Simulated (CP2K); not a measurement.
**BN2H5 (SMILES NBN) at AM1**

Aim: the vertical electron affinity of BN2H5 at AM1, from 2 runs. 

The calculation is run with CP2K 2026.2.

4 further runs of the same task are left out: 4 set aside as unsound or not needed.

**1. The system as given**

The species is BN2H5 (8 atoms), meant as a singlet with charge 0. As SMILES, `NBN`. The shape is that of a PBE0-D4/def2-TZVP optimisation.

Bond lengths: N1–B2 1.409 Å, B2–N3 1.409 Å, N1–H4 1.005 Å, N1–H5 1.002 Å, B2–H6 1.200 Å, N3–H7 1.003 Å, N3–H8 1.005 Å. Angles: N1–B2–N3 122.9°, N1–B2–H6 118.5°, N3–B2–H6 118.5°, B2–N1–H4 124.5°, B2–N1–H5 121.9°, B2–N3–H7 121.9°, B2–N3–H8 124.5°, H4–N1–H5 113.6°, H7–N3–H8 113.6°.

**2. A single-point energy at AM1**

File run.inp:

```
&GLOBAL
   PROJECT_NAME run
   RUN_TYPE ENERGY
   PRINT_LEVEL MEDIUM
&END
&FORCE_EVAL
   METHOD Quickstep
   &DFT
      &QS
         METHOD AM1
         EPS_DEFAULT 1.0E-10
         &SE
            &COULOMB
               CUTOFF [angstrom] 50
               RC_RANGE [angstrom] 0
            &END
            &EXCHANGE
               CUTOFF [angstrom] 50
               RC_RANGE [angstrom] 0
            &END
         &END
      &END
      &POISSON
         PERIODIC NONE
         POISSON_SOLVER ANALYTIC
      &END
      &SCF
         SCF_GUESS ATOMIC
         EPS_SCF 1.0E-06
         MAX_SCF 50
         &OT
            MINIMIZER DIIS
            PRECONDITIONER FULL_SINGLE_INVERSE
         &END
         &OUTER_SCF
            EPS_SCF 1.0E-06
            MAX_SCF 10
         &END
      &END
      &PRINT
         &MOMENTS
            PERIODIC F
            REFERENCE COM
            MAX_MOMENT 1
         &END
         &MO_CUBES
            NLUMO 1
            NHOMO -1
            WRITE_CUBE F
         &END
         &HIRSHFELD OFF
         &END
      &END
   &END
   &SUBSYS
      &CELL
         ABC 15.1 15.1 14
         PERIODIC NONE
      &END
      &COORD
         UNIT bohr
         N     -1.8349241     0.9760435    -1.0981199
         B      0.3669848     0.7305681     0.3788901
         N      1.6028657    -1.5971965     0.7585361
         H     -2.6962612    -0.4620380    -1.9906375
         H     -2.6907810     2.6473173    -1.3486975
         H      1.2277551     2.5862792     1.3568234
         H      3.1685038    -1.7381701     1.8158378
         H      1.0299007    -3.2508959     0.0219208
      &END
      &TOPOLOGY
         &CENTER_COORDINATES
         &END
      &END
   &END
&END
```

Command:

```console
OMP_NUM_THREADS=1 cp2k.psmp -i run.inp -o run.out
```

Standard output (excerpt; [...] marks lines left out):

```text
CP2K| version string:                                       CP2K version 2026.2
[...]
 GLOBAL| Method name                                                        CP2K
[...]
 GLOBAL| Run type                                                         ENERGY
[...]
                             - Atoms:                                          8
[...]
                             - Spherical basis functions:                     17
[...]
 Number of electrons:                                                         18
[...]
     1 OT DIIS     0.80E-01    0.0     0.41343097       -16.2059171217 -1.62E+01
[...]
     8 OT DIIS     0.80E-01    0.0     0.00000079       -20.3935940205 -5.02E-11
  *** SCF run converged in     8 steps ***
  Core-core repulsion energy [eV]:                            890.97270158916240
  Core Hamiltonian energy [eV]:                              -890.24897538132484
  Two-electron integral energy [eV]:                        -1111.32328262924193
  Electronic energy [eV]:                                   -1445.91061669594569
  Total energy [eV]:                                         -554.93791510678341
  Atomic reference energy [eV]:                               552.49646316104781
  Heat of formation [kcal/mol]:                               -56.30122383465302
[...]
 SE_DIPOLE| Moment [Debye]          0.33505428       0.72222266       0.38006542
 SE_DIPOLE| Derivative [a.u.]       0.00000000       0.00000000       0.00000000
 *** WARNING in qs_scf_post_se.F:140 :: Printing of MO cube files not ***
 *** implemented for Semi-Empirical method.                           ***
 ENERGY| Total FORCE_EVAL ( QS ) energy [hartree]            -20.393594020506860
[...]
```

It took 1.4 s on 1 thread of Intel Xeon Platinum 8488C (Sapphire Rapids), shared host; peak memory 0.2 GiB.

**3. The doublet anion**

File calc.inp:

```
&GLOBAL
    PROJECT calc
    RUN_TYPE ENERGY
    PRINT_LEVEL MEDIUM
&END GLOBAL

&FORCE_EVAL
    METHOD QS
    &DFT
        CHARGE -1
        MULTIPLICITY 2
        UNRESTRICTED_KOHN_SHAM T
        ! Quickstep
        &QS
            METHOD AM1
            EPS_DEFAULT 1.0E-10
            &SE
                &COULOMB
                    CUTOFF [angstrom] 50
                    RC_RANGE [angstrom] 0
                &END COULOMB
                &EXCHANGE
                    CUTOFF [angstrom] 50
                    RC_RANGE [angstrom] 0
                &END EXCHANGE
            &END SE
        &END QS
        ! isolated system
        &POISSON
            PERIODIC NONE
            POISSON_SOLVER ANALYTIC
        &END POISSON
        ! self-consistent field
        &SCF
            SCF_GUESS ATOMIC
            EPS_SCF 1.0E-06
            MAX_SCF 50
            &OT
                MINIMIZER DIIS
                PRECONDITIONER FULL_SINGLE_INVERSE
            &END OT
            &OUTER_SCF
                EPS_SCF 1.0E-06
                MAX_SCF 10
            &END OUTER_SCF
        &END SCF
        ! extra output
        &PRINT
            &MOMENTS
                PERIODIC F
                REFERENCE COM
                MAX_MOMENT 1
            &END MOMENTS
            &MO_CUBES
                NLUMO 1
                NHOMO -1
                WRITE_CUBE F
            &END MO_CUBES
            &HIRSHFELD OFF
            &END HIRSHFELD
        &END PRINT
    &END DFT
    &SUBSYS
        ! vacuum box
        &CELL
            ABC 15.1 15.1 14
            PERIODIC NONE
        &END CELL
        &COORD
            UNIT bohr
            N     -1.8349241     0.9760435    -1.0981199
            B      0.3669848     0.7305681     0.3788901
            N      1.6028657    -1.5971965     0.7585361
            H     -2.6962612    -0.4620380    -1.9906375
            H     -2.6907810     2.6473173    -1.3486975
            H      1.2277551     2.5862792     1.3568234
            H      3.1685038    -1.7381701     1.8158378
            H      1.0299007    -3.2508959     0.0219208
        &END COORD
        &TOPOLOGY
            &CENTER_COORDINATES
            &END CENTER_COORDINATES
        &END TOPOLOGY
    &END SUBSYS
&END FORCE_EVAL
```

Command:

```console
OMP_NUM_THREADS=1 cp2k.psmp calc.inp > calc.out
```

Standard output (excerpt; [...] marks lines left out):

```text
CP2K| version string:                                       CP2K version 2026.2
[...]
 GLOBAL| Method name                                                        CP2K
[...]
 GLOBAL| Run type                                                         ENERGY
[...]
                             - Atoms:                                          8
[...]
                             - Spherical basis functions:                     17
[...]
 Number of electrons:                                                         10
[...]
     1 OT DIIS     0.80E-01    0.0     0.18886300       -16.3711520723 -1.64E+01
[...]
    32 OT DIIS     0.80E-01    0.0     0.00000078       -20.2976468852 -2.86E-10
  *** SCF run converged in    32 steps ***
  Core-core repulsion energy [eV]:                            890.97270158916240
  Core Hamiltonian energy [eV]:                              -903.06809674578244
  Two-electron integral energy [eV]:                        -1080.46333124391367
  Electronic energy [eV]:                                   -1443.29976236773928
  Total energy [eV]:                                         -552.32706077857688
  Atomic reference energy [eV]:                               552.49646316104781
  Heat of formation [kcal/mol]:                                 3.90651205332133
[...]
 SE_DIPOLE| Moment [Debye]          0.84723759       1.82670138       0.96157633
 SE_DIPOLE| Derivative [a.u.]       0.00000000       0.00000000       0.00000000
 *** WARNING in qs_scf_post_se.F:140 :: Printing of MO cube files not ***
 *** implemented for Semi-Empirical method.                           ***
 ENERGY| Total FORCE_EVAL ( QS ) energy [hartree]            -20.297646885220779
[...]
```

Run time: 2 s. Hardware: 1 thread of Intel Xeon Platinum 8488C (Sapphire Rapids), shared host; peak memory 0.2 GiB.

**4. Summary of results**

Level: AM1.

| quantity | value |
| --- | --- |
| singlet BN2H5: total energy | -20.39359 Eh |
| singlet BN2H5: dipole moment | 0.88 D |
| singlet BN2H5: heat of formation | -56.3 kcal/mol |
| doublet anion: total energy | -20.29765 Eh |
| doublet anion: heat of formation | 3.9 kcal/mol |
| vertical electron affinity (to the doublet anion) | -2.611 eV |

The anion lies 2.61 eV (60 kcal/mol) above the neutral: the electron isn't bound at this level.
